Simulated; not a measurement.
A set of cells, compared by their volume per atom.

Cell A: C (diamond, Fd-3m), 2 atoms in the cell, k-point mesh 16×16×16 on the run's own vectors.
```yaml
crystal:
  lattice:
    - [0.00000, 1.78581, 1.78581]
    - [1.78581, 0.00000, 1.78581]
    - [1.78581, 1.78581, 0.00000]
  atoms:
    - { symbol: C, position: [0.25000, 0.25000, 0.25000] }
    - { symbol: C, position: [0.00000, 0.00000, 0.00000] }
```

Cell B: BC23 (Pm), 24 atoms in the cell; this is a structure built by hand that this text hasn't matched to a measured one, k-point mesh 13×8×3 on the run's own vectors.
```yaml
crystal:
  lattice:
    - [0.00000, -2.52357, 0.00000]
    - [-4.40538, 0.00000, 0.00673]
    - [0.01906, 0.00000, -12.45909]
  atoms:
    - { symbol: C, position: [0.00000, 0.99989, 0.99996] }
    - { symbol: C, position: [0.50000, 0.49958, 0.99996] }
    - { symbol: C, position: [0.00000, 0.99924, 0.87544] }
    - { symbol: C, position: [0.50000, 0.49875, 0.87584] }
    - { symbol: C, position: [0.50000, 0.16558, 0.83387] }
    - { symbol: C, position: [0.00000, 0.66515, 0.83488] }
    - { symbol: C, position: [0.50000, 0.16538, 0.70899] }
    - { symbol: C, position: [0.00000, 0.66342, 0.71157] }
    - { symbol: C, position: [0.00000, 0.33357, 0.66773] }
    - { symbol: C, position: [0.50000, 0.82930, 0.66868] }
    - { symbol: C, position: [0.00000, 0.34007, 0.54391] }
    - { symbol: C, position: [0.50000, 0.81777, 0.54750] }
    - { symbol: B, position: [0.00000, 0.00872, 0.49699] }
    - { symbol: C, position: [0.50000, 0.50179, 0.50115] }
    - { symbol: C, position: [0.00000, 0.00215, 0.37023] }
    - { symbol: C, position: [0.50000, 0.50221, 0.37435] }
    - { symbol: C, position: [0.50000, 0.16892, 0.33040] }
    - { symbol: C, position: [0.00000, 0.66816, 0.33202] }
    - { symbol: C, position: [0.50000, 0.16912, 0.20620] }
    - { symbol: C, position: [0.00000, 0.66634, 0.20704] }
    - { symbol: C, position: [0.00000, 0.33426, 0.16510] }
    - { symbol: C, position: [0.50000, 0.83385, 0.16596] }
    - { symbol: C, position: [0.00000, 0.33349, 0.04098] }
    - { symbol: C, position: [0.50000, 0.83327, 0.04127] }
```

Computed with an electronic-structure code (plane waves, PAW), its PAW set soft_1. Each column's cells are at rest at that level. The structures are the rest points that the relaxations reached, not proven lowest. Larger cells are relaxed from a start prepared with the learned potential CHGNet, on a coarser mesh till forces fall under 0.03 eV/Å, which some starts already meet. The meshes named are those of the closing points.

Values (Å³):

```csv
system,PBE,r2SCAN (own geometry)
A,5.70,5.64
B,5.77,5.72
```

With PBE the value of B exceeds that of A by 0.07 Å³. With r2SCAN (own geometry) the value of B exceeds that of A by 0.08 Å³.

The program is a first-principles code.
